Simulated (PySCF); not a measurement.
C4H10, charge -1, doublet, at the geometry of the source list (a state made from the parent by changing its charge; the spin is typed, not shown lowest) (in this run its highest filled SCF level lies above zero, so its values depend strongly on the basis, on diffuse functions most of all). Base run: PySCF with HF/6-31G.

The PySCF input:
```python
from pyscf import gto, scf, solvent

mol = gto.Mole()
mol.atom = '''
    C    -0.02700000    1.36020000   -0.49910000
    C     0.02990000    0.12400000    0.39430000
    C     1.25720000   -0.72070000    0.06010000
    C    -1.24440000   -0.70110000    0.24380000
    H     0.87450000    1.95850000   -0.38620000
    H    -0.11490000    1.06800000   -1.54420000
    H    -0.88400000    1.97970000   -0.24360000
    H     0.10990000    0.45320000    1.43730000
    H     2.16940000   -0.14360000    0.19620000
    H     1.21540000   -1.05660000   -0.97460000
    H     1.30710000   -1.59680000    0.70280000
    H    -1.22080000   -1.56970000    0.89830000
    H    -2.11970000   -0.10620000    0.49720000
    H    -1.35260000   -1.04900000   -0.78230000
'''
mol.basis = '6-31g'
mol.charge = -1
mol.spin = 1
mol.verbose = 4
mol.build()

mf = scf.UHF(mol)
mf.kernel()
```

Variants of this job, named by their change:

```csv
change,ΔE vs base (kJ/mol)
base,0.00
model = IEF-PCM; solvent = chloroform; r_probe = 0.5,-159.9
model = IEF-PCM; solvent = chloroform,-174.2
model = COSMO; solvent = chloroform,-158.3
model = IEF-PCM; solvent = chloroform; vdw_scale = 1.4,-167.9
model = IEF-PCM; solvent = chloroform; lebedev_order = 41,-174.5
model = SS(V)PE; solvent = chloroform,-161.7
model = IEF-PCM; solvent = chloroform; lebedev_order = 11,-169.9
model = IEF-PCM; solvent = water,-219.7
model = IEF-PCM; solvent = chloroform; vdw_scale = 1.1,-172.3
model = ddCOSMO; solvent = chloroform,-169.5
model = C-PCM; solvent = chloroform,-175.2
```

The base is the gas phase, so ΔE is the electrostatic part of solvation at a fixed geometry, without cavity and dispersion terms.

Open shells are given as the SCF converged; they aren't shown to be the lowest states, and a large step between rows can be another state.

The gas-phase anion may not be bound at this level, which the solvent then changes.
